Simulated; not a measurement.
A first try at harmonic frequencies at the relaxed geometry of C4H4S, SMILES C=CC=C=S, using the program's Python interface.

`freq_c4h4s.py`:
```python
# -*- coding: utf-8 -*-
'''Vibrations of C4H4S.'''

import itertools

import dft
from ase import Atoms
from ase.data import atomic_numbers, covalent_radii
from ase.thermochemistry import IdealGasThermo
import numpy as np

BASIS = 'cc-pVDZ'
FUNCTIONAL = 'pbe'

GEOMETRY = '''
C    -1.67290    0.24790   -0.03110
C    -0.39960    0.21220    0.37920
C     0.67900   -0.28020   -0.44110
C     1.90800   -0.30390   -0.01790
S     3.60940   -0.33850    0.56350
H    -1.97810   -0.09410   -1.01530
H    -2.45130    0.62830    0.62410
H    -0.15500    0.56980    1.37890
H     0.46060   -0.64150   -1.44030
'''


def main():
    mol = dft.Crystal.molecule()
    for line in GEOMETRY.strip().splitlines():
        symbol, *xyz = line.split()
        mol = mol.atom(symbol, [float(v) for v in xyz])

    base = mol.calculation()
    base = base.basis(gaussian=BASIS)
    base = base.functional(FUNCTIONAL)
    base = base.hubbard('C', 'p', u_eff=4.0)
    symbols = [site.symbol for site in mol.cartesian_sites]
    start = np.array([site.position_ang for site in mol.cartesian_sites], dtype=float)
    def progress(event):
        if event['event'] == 'relax_step':
            row = event['data']
            print(f'step {row["step"]:3d}  E = {row["lagrangian_ev"]:.6f} eV  largest force component {row["allowed_force_max_ev_ang"]:.4f} eV/A')


    rep = base.relax(force_tolerance=0.003, max_steps=30).session().plan().execute(on_event=progress).report
    end = np.array(rep['positions_ang'])

    # pairs closer than 1.2 times the sum of covalent radii, before or after
    radius = [covalent_radii[atomic_numbers[s]] for s in symbols]
    span = lambda where, i, j: np.linalg.norm(where[i] - where[j])
    bonded = [(i, j) for i, j in itertools.combinations(range(len(symbols)), 2) if min(span(start, i, j), span(end, i, j)) < 1.2 * (radius[i] + radius[j])]
    print('pair        before    after (A)')
    for i, j in bonded:
        print(f'{symbols[i]}{i}-{symbols[j]}{j}'.ljust(10), f'{span(start, i, j):8.4f} {span(end, i, j):8.4f}')

    # frequencies need a stationary point, so they are taken at the relaxed geometry
    minimum = dft.Crystal.molecule()
    for symbol, place in zip(symbols, end):
        minimum = minimum.atom(symbol, place.tolist())
    vibrating = (
        minimum.calculation()
        .basis(gaussian=BASIS)
        .functional(FUNCTIONAL)
        .hubbard('C', 'p', u_eff=4.0)
        .phonons(temperatures=(100, 500, 100))
    )
    vib = vibrating.run(threads=1, pin='off').report['vibrations']
    sums = vib['harmonic_sums']
    modes = [m['omega_inv_cm'] for m in sums['modes_at_gamma'] if m['rigid_motion'] == 'no']
    print('frequencies (1/cm):', ' '.join(f'{w:.0f}' for w in modes))
    print('imaginary modes:', sum(w < 0 for w in modes), ' zero-point energy:', round(sums['zero_point_energy_ev'], 4), 'eV')
    # rigid rotor and ideal gas, symmetry number taken as one
    gas = IdealGasThermo(vib_energies=[w / 8065.544 for w in modes if w > 0], geometry='linear' if len(modes) == 3 * len(symbols) - 5 else 'nonlinear',
                         atoms=Atoms(symbols, positions=end), symmetrynumber=1, spin=0.0)
    print(f'H(298 K) - E = {gas.get_enthalpy(298.15, verbose=False):.4f} eV')
    print(f'S(298 K, 1 bar) = {96485.33 * gas.get_entropy(298.15, 1e5, verbose=False):.1f} J/(mol K) with symmetry number 1')


if __name__ == '__main__':
    main()
```

Output of `python freq_c4h4s.py`:
```text
Traceback (most recent call last):
  File "freq_c4h4s.py", line 81, in <module>
    main()
    ~~~~^^
  File "freq_c4h4s.py", line 46, in main
    rep = base.relax(force_tolerance=0.003, max_steps=30).session().plan().execute(on_event=progress).report
          ~~~~~~~~~~~~~~~~~~~~~~~~~~~~~~~~~~~~~~~~~~~~~~~~~~~~~~~^^
  ...
dft.RefusalError: invalid value for `basis.gaussian`: such a run doesn't read hamiltonian.hubbard; remove what it names
```
(Library frames cut from the traceback.)

What is wrong, and how is it mended?

The fault: a Hubbard U isn't read in a Gaussian basis. The cap on steps that the faulty run carried goes too. The change:

```diff
--- before
+++ after
@@ -36,3 +36,2 @@
     base = base.functional(FUNCTIONAL)
-    base = base.hubbard('C', 'p', u_eff=4.0)
     symbols = [site.symbol for site in mol.cartesian_sites]
@@ -45,3 +44,3 @@
 
-    rep = base.relax(force_tolerance=0.003, max_steps=30).session().plan().execute(on_event=progress).report
+    rep = base.relax(force_tolerance=0.003).session().plan().execute(on_event=progress).report
     end = np.array(rep['positions_ang'])
@@ -64,3 +63,2 @@
         .functional(FUNCTIONAL)
-        .hubbard('C', 'p', u_eff=4.0)
         .phonons(temperatures=(100, 500, 100))
```

With that change:

`python freq_c4h4s.py` gives:
```text
step   1  E = -15035.987298 eV  largest force component 7.3101 eV/A
step   2  E = -15036.682754 eV  largest force component 3.7579 eV/A
step   3  E = -15036.778230 eV  largest force component 2.8394 eV/A
step   4  E = -15036.852190 eV  largest force component 0.3506 eV/A
step   5  E = -15036.849826 eV  largest force component 0.3471 eV/A
step   6  E = -15036.854945 eV  largest force component 0.0179 eV/A
step   7  E = -15036.854973 eV  largest force component 0.0036 eV/A
step   8  E = -15036.854975 eV  largest force component 0.0011 eV/A
pair        before    after (A)
C0-C1        1.3383   1.3537
C0-H5        1.0857   1.1009
C0-H6        1.0862   1.0984
C1-C2        1.4418   1.4567
C1-H7        1.0895   1.1019
C2-C3        1.3000   1.3341
C2-H8        1.0847   1.1054
C3-S4        1.7983   1.5766
frequencies (1/cm): 124 130 375 382 514 571 716 822 846 958 976 1150 1179 1270 1383 1621 1783 3066 3082 3102 3186
imaginary modes: 0  zero-point energy: 1.6885 eV
H(298 K) - E = 1.8678 eV
S(298 K, 1 bar) = 314.8 J/(mol K) with symmetry number 1
```

Reading the output:
- Total energies depend on the basis set; only differences at equal settings carry meaning.
- The frequencies are harmonic and unscaled, in a modest basis. The result belongs to the one conformer reached from this start, and soft torsions count as harmonic oscillators.
- The entropy takes a symmetry number of 1; a symmetric molecule's is lower by R ln(sigma).
- The whole script took 2.1 min on 1 thread of Arm Neoverse V1, with other jobs on the host, peak memory 0.25 GiB.

(A comment or docstring line of the script was reworded after the run, the code is as it ran; lines on the test bed's own set-up are left out of the output.)
